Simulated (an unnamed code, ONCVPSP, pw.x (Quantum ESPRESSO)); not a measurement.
What a changed setting does to a pw.x run (fcc W)

Potential: optimised norm-conserving Vanderbilt (ONCV), ONCVPSP 4.0.1.1 (patched build), PBE; core [Kr] 4d10 4f14 5s2, reference 5p6 5d4 6s1.75 6p0.25; waves: 6s: rc 2.75 bohr, ncon 4, nbas 9, qcut 1.9 1/bohr, 2 projectors, debl 2.8 Ha; 5p+6p: rc 1.75 bohr, ncon 4, nbas 7, qcut 9.9 1/bohr, 3 projectors, debl 3.7 Ha; 5d: rc 1.75 bohr, ncon 3, nbas 6, qcut 6.5 1/bohr, 1 projector; local part: polynomial inside 1.45 bohr (lpopt 3, dvloc0 0 Ha); core correction: none.

The reference run (k-mesh 14³, cutoffs 80/320 Ry, Fermi–Dirac 0.01 Ry, mixing_beta 0.4, conv_thr 1e-9, no spin) gives -2.76 GPa at 16.478 Å³/atom, where all-electron LAPW gives -0.06 GPa. This run, with its own iteration cap, changes k-mesh points per axis to 3.

```
&control
  calculation='scf', prefix='x', pseudo_dir='./', outdir='./tmp', tstress=.true., disk_io='none'
/
&system
  ibrav=0, nat=1, ntyp=1, ecutwfc=80, ecutrho=320, nbnd=14,
  occupations='smearing', smearing='fd', degauss=0.01
/
&electrons
  conv_thr=1e-09, mixing_beta=0.4, electron_maxstep=50
/
ATOMIC_SPECIES
W 1.0 W.UPF
CELL_PARAMETERS angstrom
  0.00000000 2.01972156 2.01972156
  2.01972156 0.00000000 2.01972156
  2.01972156 2.01972156 0.00000000
ATOMIC_POSITIONS crystal
W 0.0000 0.0000 0.0000
K_POINTS automatic
3 3 3 0 0 0
```

```bash
pw.x < W.scf.in > W.scf.out
```

How does the run end?

It converges in 7 iterations; the free energy moves by +368.3 meV/atom and the pressure by +7.09 GPa.

```
Message from routine setup:
     using ibrav=0 with symmetry is DISCOURAGED, use correct ibrav instead
     lattice parameter (alat)  =       5.3977  a.u.
     unit-cell volume          =     111.1991 (a.u.)^3
     number of electrons       =        12.00
     number of Kohn-Sham states=           14
     kinetic-energy cutoff     =      80.0000  Ry
     charge density cutoff     =     320.0000  Ry
     scf convergence threshold =      1.0E-09
     Exchange-correlation= PBE
     number of k points=     4  Fermi-Dirac smearing, width (Ry)=  0.0100
     iteration #  1     ecut=    80.00 Ry     beta= 0.40
     total energy              =     -92.18818033 Ry
     estimated scf accuracy    <       0.04621529 Ry
     iteration #  2     ecut=    80.00 Ry     beta= 0.40
     total energy              =     -92.18823685 Ry
     estimated scf accuracy    <       0.00758689 Ry
     iteration #  3     ecut=    80.00 Ry     beta= 0.40
     total energy              =     -92.18913784 Ry
     estimated scf accuracy    <       0.00041658 Ry
     iteration #  4     ecut=    80.00 Ry     beta= 0.40
     total energy              =     -92.18916130 Ry
     estimated scf accuracy    <       0.00000635 Ry
     iteration #  5     ecut=    80.00 Ry     beta= 0.40
     total energy              =     -92.18916296 Ry
     estimated scf accuracy    <       0.00000021 Ry
     iteration #  6     ecut=    80.00 Ry     beta= 0.40
     total energy              =     -92.18916300 Ry
     estimated scf accuracy    <       0.00000002 Ry
     iteration #  7     ecut=    80.00 Ry     beta= 0.40
     the Fermi energy is    19.6463 ev
!    total energy              =     -92.18916301 Ry
     estimated scf accuracy    <          4.7E-10 Ry
     smearing contrib. (-TS)   =      -0.00769787 Ry
     The total energy is F=E-TS. E is the sum of the following terms:
     one-electron contribution =      -2.74949344 Ry
     hartree contribution      =       8.96606885 Ry
     xc contribution           =     -11.90754144 Ry
     ewald contribution        =     -86.49049911 Ry
     convergence has been achieved in   7 iterations
          total   stress  (Ry/bohr**3)                   (kbar)     P=       43.30
     Message from routine punch:
     Nothing written, as per user request (disk_io='none')
```

Of two of the runs behind this, the shorter took 1 s of wall time, on one thread of Arm Neoverse V1. The hosts were shared with other jobs. The version of Quantum ESPRESSO was 7.5.
